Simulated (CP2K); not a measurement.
# A workflow on C2H6S (dimethyl sulfide)

Wanted: energy and forces (PBE/DZVP-MOLOPT-SR-GTH), then energy and forces (PBE/DZVP-MOLOPT-SR-GTH), then energy and forces (PBE/DZVP-MOLOPT-SR-GTH), then energy and gradient (PBE/DZVP-MOLOPT-SR-GTH) of C2H6S (dimethyl sulfide). The setting varied is the cutoff. 

The results are computed with CP2K 2026.2.

4 further runs of the same task are left out: 4 set aside as unsound or not needed.

**1. The structure to begin with**

C2H6S: 9 atoms, total charge 0, spin state singlet. SMILES: `CSC`. The coordinates come from a PBE0-D4/def2-TZVP relaxation.

Bond lengths: C1–S2 1.795 Å, S2–C3 1.795 Å, C1–H4 1.092 Å, C1–H5 1.090 Å, C1–H6 1.092 Å, C3–H7 1.092 Å, C3–H8 1.090 Å, C3–H9 1.092 Å. Some angles: C1–S2–C3 99.4°, S2–C1–H4 111.2°, S2–C1–H5 107.2°, S2–C1–H6 111.2°, S2–C3–H7 111.2°, S2–C3–H8 107.2°, S2–C3–H9 111.2°, H4–C1–H5 108.7°, H4–C1–H6 109.7°, H5–C1–H6 108.7°.

**2. Energy and gradient at PBE/DZVP-MOLOPT-SR-GTH (core potential) (run 5)**

qs.inp

```
&GLOBAL
 PROJECT_NAME qs
 RUN_TYPE ENERGY_FORCE
 PRINT_LEVEL MEDIUM
&END GLOBAL

&FORCE_EVAL
 METHOD Quickstep
 &DFT
  BASIS_SET_FILE_NAME BASIS_MOLOPT
  POTENTIAL_FILE_NAME GTH_POTENTIALS
  CHARGE 0
  MULTIPLICITY 1
  &QS
   METHOD GPW
   EPS_DEFAULT 1.0E-10
  &END QS
  &MGRID
   CUTOFF 350
   REL_CUTOFF 50
   NGRIDS 4
  &END MGRID
  &POISSON
   PERIODIC NONE
   POISSON_SOLVER MULTIPOLE
  &END POISSON
  &SCF
   SCF_GUESS ATOMIC
   EPS_SCF 1.0E-06
   MAX_SCF 150
   ADDED_MOS 5
   &DIAGONALIZATION
    ALGORITHM STANDARD
   &END DIAGONALIZATION
   &MIXING
    METHOD DIRECT_P_MIXING
    ALPHA 0.4
   &END MIXING
  &END SCF
  &XC
   &XC_FUNCTIONAL
    &GGA_X_PBE
    &END GGA_X_PBE
    &GGA_C_PBE
    &END GGA_C_PBE
   &END XC_FUNCTIONAL
  &END XC
  &PRINT
   &MOMENTS
    PERIODIC F
    REFERENCE COM
    MAX_MOMENT 1
   &END MOMENTS
   &MO ON
    ENERGIES T
    OCCUPATION_NUMBERS T
    NDIGITS 6
    &EACH
     QS_SCF 0
    &END EACH
    ADD_LAST NUMERIC
   &END MO
   &HIRSHFELD OFF
   &END HIRSHFELD
  &END PRINT
 &END DFT
 &SUBSYS
  &CELL
   ABC [angstrom] 9.7 10.5 10.2
   PERIODIC NONE
  &END CELL
  &COORD
   UNIT bohr
   C     -0.8974309     1.9783543    -1.3842244
   S      1.5618586    -0.3503552    -1.5798110
   C      0.9875709    -2.0095348     1.3229973
   H     -2.7614568     1.0945294    -1.3354695
   H     -0.7647722     3.1482837    -3.0753403
   H     -0.6564909     3.1824878     0.2741993
   H     -0.8962971    -2.8512188     1.3426504
   H      2.3863462    -3.5173472     1.4501758
   H      1.2081019    -0.7630714     2.9526971
  &END COORD
  &TOPOLOGY
   &CENTER_COORDINATES
   &END CENTER_COORDINATES
  &END TOPOLOGY
  &KIND C
   BASIS_SET DZVP-MOLOPT-SR-GTH-q4
   POTENTIAL GTH-PBE-q4
  &END KIND
  &KIND S
   BASIS_SET DZVP-MOLOPT-SR-GTH-q6
   POTENTIAL GTH-PBE-q6
  &END KIND
  &KIND H
   BASIS_SET DZVP-MOLOPT-SR-GTH-q1
   POTENTIAL GTH-PBE-q1
  &END KIND
 &END SUBSYS
 &PRINT
  &FORCES ON
  &END FORCES
 &END PRINT
&END FORCE_EVAL
```

On the command line:

```bash
$ OMP_NUM_THREADS=2 cp2k.psmp -i qs.inp > qs.out 2>&1
```

Output:

```text
CP2K| version string:                                       CP2K version 2026.2
[...]
 GLOBAL| Method name                                                        CP2K
[...]
 GLOBAL| Run type                                                   ENERGY_FORCE
[...]
 DFT| Spin restricted Kohn-Sham (RKS) calculation                            RKS
 DFT| Multiplicity                                                             1
[...]
 DFT| Charge                                                                   0
[...]
 FUNCTIONAL| GGA_X_PBE:
[...]
 FUNCTIONAL| GGA_C_PBE:
[...]
 QS| Method:                                                                 GPW
[...]
 QS| Density cutoff [a.u.]:                                                175.0
[...]
 QS| Relative density cutoff [a.u.]:                                        25.0
[...]
                             - Atoms:                                          9
[...]
                             - Spherical basis functions:                     69
[...]
 Number of electrons:                                                         20
[...]
     1 P_Mix/Diag. 0.40E+00    1.2     0.89823647       -24.2684229087 -2.43E+01
[...]
    12 DIIS/Diag.  0.41E-06    1.3     0.00000037       -25.1426525699 -1.79E-11
  *** SCF run converged in    12 steps ***
[...]
  Overlap energy of the core charge distribution:               0.00000181045611
  Self energy of the core charge distribution:                -59.31241318736490
  Core Hamiltonian energy:                                     16.88624151196677
  Hartree energy:                                              25.20071295230175
  Exchange-correlation energy:                                 -7.91719565729925
  Total energy:                                               -25.14265256993952
[...]
  Dipole moment [Debye]
    X= -0.8873029E+00 Y=  0.1952225E+00 Z=  0.8990865E+00  Total=      1.2781920
  Decoupling Energy:                                               0.0000056575
 ENERGY| Total FORCE_EVAL ( QS ) energy [hartree]            -25.142652569939624
[...]
```

Run time: 19 s. Hardware: 2 threads of AMD EPYC 9R14 (Zen 4), shared host; peak memory 0.81 GiB.

**3. Energy and forces at PBE/DZVP-MOLOPT-SR-GTH (core potential) (run 6)**

job.inp

```
&GLOBAL
  PROJECT job
  RUN_TYPE ENERGY_FORCE
  PRINT_LEVEL MEDIUM
&END
&FORCE_EVAL
  METHOD Quickstep
  &DFT
    BASIS_SET_FILE_NAME BASIS_MOLOPT
    POTENTIAL_FILE_NAME GTH_POTENTIALS
    # Quickstep
    &QS
      METHOD GPW
      EPS_DEFAULT 1.0E-10
    &END
    &MGRID
      CUTOFF 450
      REL_CUTOFF 50
      NGRIDS 4
    &END
    # isolated system
    &POISSON
      PERIODIC NONE
      POISSON_SOLVER MULTIPOLE
    &END
    # SCF settings
    &SCF
      SCF_GUESS ATOMIC
      EPS_SCF 1.0E-06
      MAX_SCF 150
      ADDED_MOS 5
      &DIAGONALIZATION
        ALGORITHM STANDARD
      &END
      &MIXING
        METHOD DIRECT_P_MIXING
        ALPHA 0.4
      &END
    &END
    # functional
    &XC
      &XC_FUNCTIONAL
        &GGA_X_PBE
        &END
        &GGA_C_PBE
        &END
      &END
    &END
    &PRINT
      &MOMENTS
        PERIODIC F
        REFERENCE COM
        MAX_MOMENT 1
      &END
      &MO ON
        ENERGIES T
        OCCUPATION_NUMBERS T
        NDIGITS 6
        &EACH
          QS_SCF 0
        &END
        ADD_LAST NUMERIC
      &END
      &HIRSHFELD OFF
      &END
    &END
  &END
  &SUBSYS
    &CELL
      ABC 9.7 10.5 10.2
      PERIODIC NONE
    &END
    &COORD
      UNIT bohr
      C     -0.8974309     1.9783543    -1.3842244
      S      1.5618586    -0.3503552    -1.5798110
      C      0.9875709    -2.0095348     1.3229973
      H     -2.7614568     1.0945294    -1.3354695
      H     -0.7647722     3.1482837    -3.0753403
      H     -0.6564909     3.1824878     0.2741993
      H     -0.8962971    -2.8512188     1.3426504
      H      2.3863462    -3.5173472     1.4501758
      H      1.2081019    -0.7630714     2.9526971
    &END
    &TOPOLOGY
      &CENTER_COORDINATES
      &END
    &END
    &KIND C
      BASIS_SET DZVP-MOLOPT-SR-GTH-q4
      POTENTIAL GTH-PBE-q4
    &END
    &KIND S
      BASIS_SET DZVP-MOLOPT-SR-GTH-q6
      POTENTIAL GTH-PBE-q6
    &END
    &KIND H
      BASIS_SET DZVP-MOLOPT-SR-GTH-q1
      POTENTIAL GTH-PBE-q1
    &END
  &END
  &PRINT
    &FORCES ON
    &END
  &END
&END
```

On the command line:

```bash
$ OMP_NUM_THREADS=2 cp2k.psmp -i job.inp -o job.out
```

Output:

```text
CP2K| version string:                                       CP2K version 2026.2
[...]
 GLOBAL| Method name                                                        CP2K
[...]
 GLOBAL| Run type                                                   ENERGY_FORCE
[...]
 DFT| Spin restricted Kohn-Sham (RKS) calculation                            RKS
 DFT| Multiplicity                                                             1
[...]
 DFT| Charge                                                                   0
[...]
 FUNCTIONAL| GGA_X_PBE:
[...]
 FUNCTIONAL| GGA_C_PBE:
[...]
 QS| Method:                                                                 GPW
[...]
 QS| Density cutoff [a.u.]:                                                225.0
[...]
 QS| Relative density cutoff [a.u.]:                                        25.0
[...]
                             - Atoms:                                          9
[...]
                             - Spherical basis functions:                     69
[...]
 Number of electrons:                                                         20
[...]
     1 P_Mix/Diag. 0.40E+00    1.6     0.89823519       -24.2684221238 -2.43E+01
[...]
    12 DIIS/Diag.  0.41E-06    1.8     0.00000037       -25.1426483484 -1.78E-11
  *** SCF run converged in    12 steps ***
[...]
  Overlap energy of the core charge distribution:               0.00000181045611
  Self energy of the core charge distribution:                -59.31241318736490
  Core Hamiltonian energy:                                     16.88621780150226
  Hartree energy:                                              25.20073393760187
  Exchange-correlation energy:                                 -7.91718871061865
  Total energy:                                               -25.14264834842331
[...]
  Dipole moment [Debye]
    X= -0.8873387E+00 Y=  0.1952617E+00 Z=  0.8990779E+00  Total=      1.2782168
  Decoupling Energy:                                               0.0000056588
 ENERGY| Total FORCE_EVAL ( QS ) energy [hartree]            -25.142648348423695
[...]
```

It took 26 s on 2 threads of AMD EPYC 9R14 (Zen 4), shared host; peak memory 1 GiB.

Run 7 isn't shown in full; the table further down has it.

**4. Energy and forces at PBE/DZVP-MOLOPT-SR-GTH (core potential) (run 8)**

job.inp

```
&GLOBAL
  PROJECT_NAME job
  RUN_TYPE ENERGY_FORCE
  PRINT_LEVEL MEDIUM
&END GLOBAL
&FORCE_EVAL
  METHOD QS
  &DFT
    BASIS_SET_FILE_NAME BASIS_MOLOPT
    POTENTIAL_FILE_NAME GTH_POTENTIALS
    &QS
      METHOD GPW
      EPS_DEFAULT 1.0E-10
    &END QS
    &MGRID
      CUTOFF 800
      REL_CUTOFF 50
      NGRIDS 4
    &END MGRID
    &POISSON
      PERIODIC NONE
      POISSON_SOLVER MULTIPOLE
    &END POISSON
    &SCF
      SCF_GUESS ATOMIC
      EPS_SCF 1.0E-06
      MAX_SCF 150
      ADDED_MOS 5
      &DIAGONALIZATION
        ALGORITHM STANDARD
      &END DIAGONALIZATION
      &MIXING
        METHOD DIRECT_P_MIXING
        ALPHA 0.4
      &END MIXING
    &END SCF
    &XC
      &XC_FUNCTIONAL
        &GGA_X_PBE
        &END GGA_X_PBE
        &GGA_C_PBE
        &END GGA_C_PBE
      &END XC_FUNCTIONAL
    &END XC
    &PRINT
      &MOMENTS
        PERIODIC F
        REFERENCE COM
        MAX_MOMENT 1
      &END MOMENTS
      &MO ON
        ENERGIES T
        OCCUPATION_NUMBERS T
        NDIGITS 6
        &EACH
          QS_SCF 0
        &END EACH
        ADD_LAST NUMERIC
      &END MO
      &HIRSHFELD OFF
      &END HIRSHFELD
    &END PRINT
  &END DFT
  &SUBSYS
    &CELL
      ABC 9.7 10.5 10.2
      PERIODIC NONE
    &END CELL
    &COORD
      UNIT bohr
      C     -0.8974309     1.9783543    -1.3842244
      S      1.5618586    -0.3503552    -1.5798110
      C      0.9875709    -2.0095348     1.3229973
      H     -2.7614568     1.0945294    -1.3354695
      H     -0.7647722     3.1482837    -3.0753403
      H     -0.6564909     3.1824878     0.2741993
      H     -0.8962971    -2.8512188     1.3426504
      H      2.3863462    -3.5173472     1.4501758
      H      1.2081019    -0.7630714     2.9526971
    &END COORD
    &TOPOLOGY
      &CENTER_COORDINATES
      &END CENTER_COORDINATES
    &END TOPOLOGY
    &KIND C
      BASIS_SET DZVP-MOLOPT-SR-GTH-q4
      POTENTIAL GTH-PBE-q4
    &END KIND
    &KIND S
      BASIS_SET DZVP-MOLOPT-SR-GTH-q6
      POTENTIAL GTH-PBE-q6
    &END KIND
    &KIND H
      BASIS_SET DZVP-MOLOPT-SR-GTH-q1
      POTENTIAL GTH-PBE-q1
    &END KIND
  &END SUBSYS
  &PRINT
    &FORCES ON
    &END FORCES
  &END PRINT
&END FORCE_EVAL
```

On the command line:

```bash
$ OMP_NUM_THREADS=2 cp2k.psmp -i job.inp > job.out 2>&1
```

Output:

```text
CP2K| version string:                                       CP2K version 2026.2
[...]
 GLOBAL| Method name                                                        CP2K
[...]
 GLOBAL| Run type                                                   ENERGY_FORCE
[...]
 DFT| Spin restricted Kohn-Sham (RKS) calculation                            RKS
 DFT| Multiplicity                                                             1
[...]
 DFT| Charge                                                                   0
[...]
 FUNCTIONAL| GGA_X_PBE:
[...]
 FUNCTIONAL| GGA_C_PBE:
[...]
 QS| Method:                                                                 GPW
[...]
 QS| Density cutoff [a.u.]:                                                400.0
[...]
 QS| Relative density cutoff [a.u.]:                                        25.0
[...]
                             - Atoms:                                          9
[...]
                             - Spherical basis functions:                     69
[...]
 Number of electrons:                                                         20
[...]
     1 P_Mix/Diag. 0.40E+00    3.7     0.89823570       -24.2684221558 -2.43E+01
[...]
    12 DIIS/Diag.  0.41E-06    4.6     0.00000037       -25.1426484738 -1.76E-11
  *** SCF run converged in    12 steps ***
[...]
  Overlap energy of the core charge distribution:               0.00000181045611
  Self energy of the core charge distribution:                -59.31241318736490
  Core Hamiltonian energy:                                     16.88621791738715
  Hartree energy:                                              25.20073390585560
  Exchange-correlation energy:                                 -7.91718892017458
  Total energy:                                               -25.14264847384062
[...]
  Dipole moment [Debye]
    X= -0.8873483E+00 Y=  0.1952419E+00 Z=  0.8990776E+00  Total=      1.2782202
  Decoupling Energy:                                               0.0000056590
 ENERGY| Total FORCE_EVAL ( QS ) energy [hartree]            -25.142648473840847
[...]
```

Wall time 61 s (2 threads of AMD EPYC 9R14 (Zen 4), shared host); peak memory 2.3 GiB.

**5. The series**

```tsv
run	cutoff	energy (Eh)	dipole moment (D)	HOMO energy (eV)	LUMO energy (eV)	wall time
5	350	-25.142653	1.28	-4.72	0.69	19 s
6	450	-25.142648	1.28	-4.72	0.69	26 s
7	600	-25.142649	1.28	-4.72	0.69	40 s
8	800	-25.142648	1.28	-4.72	0.69	61 s
```

Convergence of the total energy of singlet C2H6S with the cutoff, against the last point:

```tsv
cutoff	from the last (mEh)	wall time
350 Ry	-0.004	19 s
450 Ry	+0.000	26 s
600 Ry	-0.000	40 s
800 Ry	+0.000	61 s
```

Convergence of the dipole moment of singlet C2H6S with the cutoff, against the last point:

```tsv
cutoff	from the last (D)	wall time
350 Ry	-0.0000	19 s
450 Ry	-0.0000	26 s
600 Ry	-0.0000	40 s
800 Ry	+0.0000	61 s
```

**6. Summary of results**

```
                                               quantity         value
            run 8, PBE/DZVP-MOLOPT-SR-GTH: total energy  -25.14265 Eh
           run 8, PBE/DZVP-MOLOPT-SR-GTH: dipole moment        1.28 D
             run 8, PBE/DZVP-MOLOPT-SR-GTH: HOMO energy      -4.72 eV
             run 8, PBE/DZVP-MOLOPT-SR-GTH: LUMO energy       0.69 eV
           run 8, PBE/DZVP-MOLOPT-SR-GTH: HOMO–LUMO gap       5.41 eV
run 8, PBE/DZVP-MOLOPT-SR-GTH: largest force on an atom    0.579 eV/Å
```

**Reading.** The total energy agrees within 0.001 eV over the runs. All runs together took 2.4 min, the longest 61 s.
